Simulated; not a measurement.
Band gap (eV) of seven solids, some layered and others built of chains or molecules, at two levels: r²SCAN (plane waves, PAW), and HSE06 (plane waves, PAW).

```tsv
solid	r²SCAN	HSE06
Tl₄HgI₆ (P4/mnc, No. 128)	1.60	2.05
trigonal Se	1.27	1.78
tetradymite Bi₂Se₃	0.49	0.65
black phosphorus	0.00	?
TlAsS₂ (P2₁/c, No. 14)	1.78	2.20
AsSe (P2₁/c, No. 14)	1.25	1.67
litharge SnO	0.19	0.42
```

Problem. Estimate the withheld HSE06 value from the other rows.

Solution. One way: carry over the typical difference. The differences HSE06 − r²SCAN of the other rows, in order: 0.16, 0.23, 0.42, 0.42, 0.45, 0.51; median 0.420. Black phosphorus: 0.00 + (0.420) = 0.42 eV; the run gives 0.13 eV. The differences spread from 0.16 to 0.51, so such an estimate is rough. Black phosphorus lies outside that spread: its r²SCAN gap is closed, and a zero hides how far the bands overlap, so the band edges can shift by more than the gap that opens.

Of 6 rows with both gaps open, HSE06 is the larger in 6 and the smaller in 0.

Database compounds that came out metallic weren't drawn.

The program's runs of these crystals have no spin polarisation.

A gap of zero means that the bands touch or overlap. Density-functional gaps are differences of (generalised) Kohn–Sham levels.

Spin–orbit coupling is included only where a level's name says +SOC; with heavier elements it mostly lowers gaps and can invert bands. Cells: r²SCAN at the measured cell for 5 of them, at the measured cell (atoms relaxed with PBEsol) for 2 of them; HSE06 at the measured cell for 5 of them, at the measured cell (atoms relaxed with PBEsol) for 2 of them. The program's density-functional and Hartree–Fock values are scalar-relativistic unless marked +SOC, with PAW data made under PBE.
